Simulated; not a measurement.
Molecular dynamics of C$_{4}$H$_{5}$FO

input.yaml

```yaml
crystal:
  periodic: [false, false, false]
  atoms:
    - { symbol: C, position_ang: [-0.481636, -0.589415, 1.628932] }
    - { symbol: O, position_ang: [0.495715, 0.215216, 0.886446] }
    - { symbol: C, position_ang: [0.483695, -0.017462, -0.492291] }
    - { symbol: F, position_ang: [0.817614, -1.402769, -0.73383] }
    - { symbol: C, position_ang: [0.9042, 1.000447, -1.454134] }
    - { symbol: C, position_ang: [-0.381936, 0.663589, -1.477383] }
    - { symbol: H, position_ang: [-0.260946, -1.65395, 1.509969] }
    - { symbol: H, position_ang: [-1.499795, -0.374242, 1.277085] }
    - { symbol: H, position_ang: [-0.369534, -0.285544, 2.669321] }
    - { symbol: H, position_ang: [1.708631, 1.588363, -1.863075] }
    - { symbol: H, position_ang: [-1.350507, 0.798767, -1.930541] }
basis:
  gaussian: { orbitals: "6-31G" }
hamiltonian:
  xc: r2scan
  dispersion: d4
md:
  timestep: 0.5
  n_steps: 400
  ensemble: nvt_langevin
  temperature: 300.0
  initial_velocities: maxwell_boltzmann
  seed: 737375
  friction: 0.005
```

Run as:

```bash
$ dft run input.yaml --threads 2 --pin off --max-ram 3072MiB --backend cpu --events-out ev --progress --plain --runs-dir out
```

It starts from a relaxed structure.

Output, in part (step lines, the closing report, with atoms numbered from 0):

```
md step     0: t =     0.00 fs  T =   272.7 K  F+E_penalty+E_count = -8982.96287078 eV  E_kin = 0.387780 eV  (26 SCF iters)
md step     1: t =     0.50 fs  T =   264.9 K  F+E_penalty+E_count = -8982.95831634 eV  E_kin = 0.376625 eV  (30 SCF iters)
md step     2: t =     1.00 fs  T =   247.7 K  F+E_penalty+E_count = -8982.94617970 eV  E_kin = 0.352198 eV  (30 SCF iters)
md step     3: t =     1.50 fs  T =   229.0 K  F+E_penalty+E_count = -8982.92868792 eV  E_kin = 0.325663 eV  (31 SCF iters)
md step     4: t =     2.00 fs  T =   202.3 K  F+E_penalty+E_count = -8982.90831946 eV  E_kin = 0.287572 eV  (30 SCF iters)
md step     5: t =     2.50 fs  T =   180.9 K  F+E_penalty+E_count = -8982.88777307 eV  E_kin = 0.257259 eV  (31 SCF iters)
md step     6: t =     3.00 fs  T =   165.3 K  F+E_penalty+E_count = -8982.86963414 eV  E_kin = 0.235063 eV  (30 SCF iters)
md step     7: t =     3.50 fs  T =   157.7 K  F+E_penalty+E_count = -8982.85433254 eV  E_kin = 0.224218 eV  (24 SCF iters)
[... lines left out ...]
md step   397: t =   198.50 fs  T =   250.8 K  F+E_penalty+E_count = -8982.60795320 eV  E_kin = 0.356599 eV  (30 SCF iters)
md step   398: t =   199.00 fs  T =   247.7 K  F+E_penalty+E_count = -8982.61854960 eV  E_kin = 0.352229 eV  (30 SCF iters)
md step   399: t =   199.50 fs  T =   257.3 K  F+E_penalty+E_count = -8982.62606067 eV  E_kin = 0.365794 eV  (31 SCF iters)
md step   400: t =   200.00 fs  T =   256.3 K  F+E_penalty+E_count = -8982.62862675 eV  E_kin = 0.364400 eV  (28 SCF iters)
Total energy: -8982.62863291 eV, -330.1055136150 hartree
Atom 0 at     0.502755    -1.321140     1.614260 Å, force    -1.195603     1.187491    -1.612752 eV/Å
Atom 1 at     0.298626     0.029543     0.918875 Å, force     0.660509    -0.794688     0.023690 eV/Å
Atom 2 at     0.231491    -0.030086    -0.510286 Å, force     0.801932    -0.112381     1.047302 eV/Å
Atom 3 at     1.214968    -1.006528    -1.020520 Å, force    -0.914451     0.819638     0.280054 eV/Å
Atom 4 at    -0.148118     1.213630    -1.206213 Å, force     0.359402    -0.216772    -0.199512 eV/Å
Atom 5 at    -1.049397     0.241498    -1.119852 Å, force     0.033007     0.138829    -0.418463 eV/Å
Atom 6 at     1.560371    -1.547270     1.510737 Å, force     0.007549    -0.452994     0.170512 eV/Å
Atom 7 at    -0.182535    -2.038966     1.065583 Å, force     0.897962     0.357162     0.975442 eV/Å
Atom 8 at     0.182303    -1.069096     2.629088 Å, force     0.127644    -0.468577    -0.079360 eV/Å
Atom 9 at     0.061957     2.237729    -1.477781 Å, force     0.047978    -0.107992     0.107182 eV/Å
Atom 10 at    -2.072671    -0.010681    -1.179277 Å, force    -0.825929    -0.349716    -0.294095 eV/Å
Dipole moment:    -0.395431     0.044614     0.044951 e Å
```

The steps, from the saved trajectory:

```json
{"time (fs)": "0", "T (K)": "273", "potential energy less start (eV)": "0.000"}
{"time (fs)": "6.5", "T (K)": "107", "potential energy less start (eV)": "0.161"}
{"time (fs)": "13", "T (K)": "169", "potential energy less start (eV)": "0.087"}
{"time (fs)": "19.5", "T (K)": "127", "potential energy less start (eV)": "0.132"}
{"time (fs)": "26", "T (K)": "136", "potential energy less start (eV)": "0.135"}
{"time (fs)": "32.5", "T (K)": "176", "potential energy less start (eV)": "0.132"}
{"time (fs)": "39", "T (K)": "151", "potential energy less start (eV)": "0.193"}
{"time (fs)": "45.5", "T (K)": "183", "potential energy less start (eV)": "0.142"}
{"time (fs)": "52", "T (K)": "185", "potential energy less start (eV)": "0.167"}
{"time (fs)": "58.5", "T (K)": "192", "potential energy less start (eV)": "0.172"}
{"time (fs)": "65", "T (K)": "203", "potential energy less start (eV)": "0.160"}
{"time (fs)": "71.5", "T (K)": "186", "potential energy less start (eV)": "0.188"}
{"time (fs)": "78", "T (K)": "209", "potential energy less start (eV)": "0.171"}
{"time (fs)": "84.5", "T (K)": "171", "potential energy less start (eV)": "0.242"}
{"time (fs)": "91", "T (K)": "157", "potential energy less start (eV)": "0.226"}
{"time (fs)": "97.5", "T (K)": "189", "potential energy less start (eV)": "0.150"}
{"time (fs)": "104", "T (K)": "160", "potential energy less start (eV)": "0.181"}
{"time (fs)": "110.5", "T (K)": "206", "potential energy less start (eV)": "0.120"}
{"time (fs)": "117", "T (K)": "159", "potential energy less start (eV)": "0.232"}
{"time (fs)": "123.5", "T (K)": "221", "potential energy less start (eV)": "0.191"}
{"time (fs)": "130", "T (K)": "209", "potential energy less start (eV)": "0.246"}
{"time (fs)": "136.5", "T (K)": "292", "potential energy less start (eV)": "0.207"}
{"time (fs)": "143", "T (K)": "268", "potential energy less start (eV)": "0.245"}
{"time (fs)": "149.5", "T (K)": "247", "potential energy less start (eV)": "0.251"}
{"time (fs)": "156", "T (K)": "221", "potential energy less start (eV)": "0.284"}
{"time (fs)": "162.5", "T (K)": "173", "potential energy less start (eV)": "0.338"}
{"time (fs)": "169", "T (K)": "286", "potential energy less start (eV)": "0.224"}
{"time (fs)": "175.5", "T (K)": "234", "potential energy less start (eV)": "0.294"}
{"time (fs)": "182", "T (K)": "370", "potential energy less start (eV)": "0.155"}
{"time (fs)": "188.5", "T (K)": "312", "potential energy less start (eV)": "0.245"}
{"time (fs)": "195", "T (K)": "273", "potential energy less start (eV)": "0.309"}
```

The run went to its last step. The mean temperature of the second half is 19 % below the set value. A run of 0.2 ps of so small a system gives no equilibrium averages. Limits of this set-up: no polarisation functions.

The same pairs are bonded in the first frame and the last. Pairs count as bonded within 1.25 times the sum of covalent radii (0.12 Å more for H–H).

Last frame:

```xyz
11
Properties=species:S:1:pos:R:3
C 0.503 -1.321 1.614
O 0.299 0.029 0.919
C 0.232 -0.030 -0.510
F 1.215 -1.006 -1.020
C -0.148 1.214 -1.206
C -1.049 0.241 -1.120
H 1.560 -1.547 1.511
H -0.182 -2.039 1.066
H 0.182 -1.069 2.629
H 0.062 2.238 -1.478
H -2.073 -0.011 -1.179
```

The run took 31 min on 2 threads of Arm Neoverse N1 (shared host), peak memory 0.14 GiB.
